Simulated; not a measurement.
Job for the program: R-B3LYP/def2-TZVPPD on CH4O (SMILES CO) with ghost functions, monomers drawn apart or pushed together. Files ending in .json are basis or fitting sets from the Basis Set Exchange.

Input:
```yaml
crystal:
  periodic: [false, false, false]
  atoms:
    - {symbol: C, position_ang: [0.14262995, -0.50041891, 4.92147764]}
    - {symbol: O, position_ang: [-0.71820272, 0.43431093, 4.28450634]}
    - {symbol: H, position_ang: [0.83981312, -0.01429347, 5.61268507]}
    - {symbol: H, position_ang: [0.71936836, -0.98309455, 4.13411329]}
    - {symbol: H, position_ang: [-0.41527740, -1.27159614, 5.46387086]}
    - {symbol: H, position_ang: [-1.24436959, 0.87882652, 4.95609272]}
basis:
  gaussian:
    orbitals: def2-TZVPPD.json
    ghost_atoms:
      - {symbol: N, position_ang: [-0.34839498, 0.36281176, -0.32613753]}
      - {symbol: N, position_ang: [0.36657889, -0.35850908, 0.07092464]}
hamiltonian:
  xc: {name: B3LYP}
scf: {lower_state_search: off}
```

The head of its log:

```
WARN dft: RAYON_NUM_THREADS=1 ignored (pool sized by the plan → 1); use --threads N
Functional definition: B3LYP
these checks for a lower state are left out or cut short: stability, starts, cluster_reference, orbital_swaps, neighbouring_geometries, increment
integrals: 0.09 GiB planned
948 factors; their error is unknown
mean field: 0.88 GiB planned
mean field evaluation 1: about -3145.1018 eV, gradient 5.3e1 eV
mean field evaluation 2: about -3137.3883 eV, gradient 8.3e1 eV
```

Task: Predict the final total energy.

Result: -115.7805 hartree.
